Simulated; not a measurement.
Molecule: sum formula BN$_{2}$H$_{4}$, charge 0, multiplicity 2. It need not be the lowest isomer of its formula. SMILES: N[B]N
Coordinates optimised at B3LYP-D3(BJ)/def2-TZVP:
```xyz
7

B     -0.0215     0.3561     0.3835
N     -1.2511    -0.0723    -0.1289
N      1.2587    -0.0530    -0.0060
H     -1.3500    -0.7545    -0.8693
H     -2.1288     0.2757     0.2110
H      2.0935     0.3083     0.4179
H      1.4400    -0.7330    -0.7326
```
Charge 0, spin multiplicity 2.


Wanted: enthalpy of formation at 298 K (from the atomisation energy, B3LYP-D3(BJ)/def2-TZVP harmonic zero-point and thermal terms from the program, and the atoms' enthalpies of formation in the G2/97 table, which holds older values for B and Si; no spin-orbit terms, and no core term in the frozen-core levels), in kcal/mol. Correlated levels leave the core frozen unless marked. UHF or UKS for open shells. No spin-orbit coupling. Non-relativistic. The coupled-cluster limit lacks core correlation, which all-electron functionals hold. CBS(X,Y): correlation extrapolated as X^-3; Hartree-Fock from the larger set (for Q and 5 zeta extrapolated as (X+1)exp(-9√X)).

```
level                          program  enthalpy of formation at 298 K (kcal/mol)
----------------------  --------------  -----------------------------------------
HF/aug-cc-pVTZ                 unnamed                                      184.9
BLYP-D3(BJ)/def2-TZVPD  unnamed + dftd3                                       -6.4
wB97M-V/def2-TZVPD             unnamed                                        1.4
SCS-MP2/cc-pV5Z                unnamed                                       -3.0
```

Question: What does CCSD(T)/CBS(cc-pVQZ,cc-pV5Z) give?

Answer: 8.1 kcal/mol, so SCS-MP2/cc-pV5Z differs from it by -11.1 kcal/mol.
